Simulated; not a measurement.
CH, SMILES `[CH+]` (charge 1, multiplicity 1).

Cartesian coordinates (Å):
SMILES: [CH+]
```xyz
2

C      0.5688     0.0000     0.0000
H     -0.5688     0.0000     0.0000
```
Charge +1, spin multiplicity 1.

Q: Give the natural occupations of the active orbitals, the CASSCF energy and the corrected energy for frozen-core SC-NEVPT2@CASSCF(2e,2o)/cc-pVTZ // B3LYP-D3(BJ)/def2-TZVP.

A: 
natural occupations: 1.91, 0.09
CASSCF energy: -37.9340 Ha
corrected energy: -37.9963 Ha
